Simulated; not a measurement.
Reaction (isomerisation): `F[C@H]1[C@H](F)[C@H]1F` → `F/C=C/C(F)F`

Isolated molecules relaxed with PBE0-D4/def2-TZVP; ΔE leaves out vibrations. CCSD(T)/CBS adds triple-zeta CCSD(T) − MP2 to the extrapolated MP2 energy (def2 sets, frozen cores). Functionals use def2-TZVPP. B3LYP here is the variant with VWN-RPA as its local correlation; programs differ in this. HSE06 is defined as in plane-wave codes. Each species was taken in one conformer, which may not be the lowest.

```
             level  ΔE (kcal/mol)  difference from CCSD(T)/CBS
            PBE-D4          -22.7                          2.9
         revPBE-D4          -23.1                          2.5
         r2SCAN-D4          -24.1                          1.5
            B97M-V          -23.7                          1.9
           PBE0-D4          -21.5                          4.1
          B3LYP-D4          -25.8                         -0.2
        r2SCANh-D4          -23.6                          2.0
        r2SCAN0-D4          -22.8                          2.8
          HSE06-D4          -21.6                          4.0
          BHLYP-D4          -25.4                          0.2
      CAM-B3LYP-D4          -24.4                          1.2
           ωB97X-V          -21.4                          4.2
           ωB97M-V          -23.4                          2.2
            B2PLYP          -26.0                         -0.4
          PBE-QIDH          -22.2                          3.4
            revPBE          -23.1                          2.5
              BLYP          -27.2                         -1.6
            r2SCAN          -24.1                          1.5
              PBE0          -21.5                          4.1
             B3LYP          -25.8                         -0.2
           r2SCANh          -23.5                          2.1
           r2SCAN0          -22.8                          2.8
             HSE06          -21.6                          4.0
         CAM-B3LYP          -24.3                          1.3
           LC-ωPBE          -18.3                          7.3
RPA@PBE/def2-TZVPP          -24.9                          0.7
       HF/def2-SVP          -25.8                         -0.2
      MP2/def2-SVP          -23.9                          1.7
     CCSD/def2-SVP          -24.3                          1.3
  CCSD(T)/def2-SVP          -24.8                          0.8
     HF/def2-TZVPP          -27.2                         -1.6
    MP2/def2-TZVPP          -24.7                          0.9
SCS-MP2/def2-TZVPP          -25.5                          0.1
   CCSD/def2-TZVPP          -25.1                          0.5
CCSD(T)/def2-TZVPP          -25.6                          0.0
    MP2/def2-QZVPP          -24.7                          0.9
SCS-MP2/def2-QZVPP          -25.4                          0.2
      HF/CBS(def2)          -27.2                         -1.6
     MP2/CBS(def2)          -24.7                          0.9
    CCSD/CBS(def2)          -25.1                          0.5
       CCSD(T)/CBS          -25.6                            0
```

Largest T1 diagnostic among the species: 0.012.

At CCSD(T), def2-SVP lies +0.8 kcal/mol from the extrapolated value and def2-TZVPP −0.0 kcal/mol. From r2SCAN to r2SCAN0 (25 % exact exchange), in def2-TZVPP and without D4, ΔE moves by +1.3 kcal/mol. Leaving LDA and LC-ωPBE aside and taking each functional with its dispersion term where it has one, the values, not all of them listed here, spread over 5.9 kcal/mol, from BLYP-D4 to ωB97X-V. LDA lies +2.2 kcal/mol from PBE without D4.

CCSD(T)/CBS has its own doubt, a few kJ/mol and more with outer-core shells, so smaller differences from it don't rank the levels.

Wall times of runs on species here (9 atoms): revPBE-D4/def2-TZVPP single point (2 runs), 1.2 to 1.6 s each; PBE0-D4/def2-TZVPP single point (2 runs), 1.6 to 2.1 s each; B3LYP-D4/def2-TZVPP single point (2 runs), 2.5 to 3.2 s each; CCSD(T)/def2-SVP single point (2 runs), 4.4 to 5.5 s each; wB97M-V/def2-TZVPP single point (2 runs), 6.5 to 7.5 s each; CCSD(T)/def2-TZVPP single point (2 runs), 2 to 2.5 min each. They ran on 4 threads of Arm Neoverse V1 or Arm Neoverse V2. The hosts were shared with other jobs. The program was a development build.
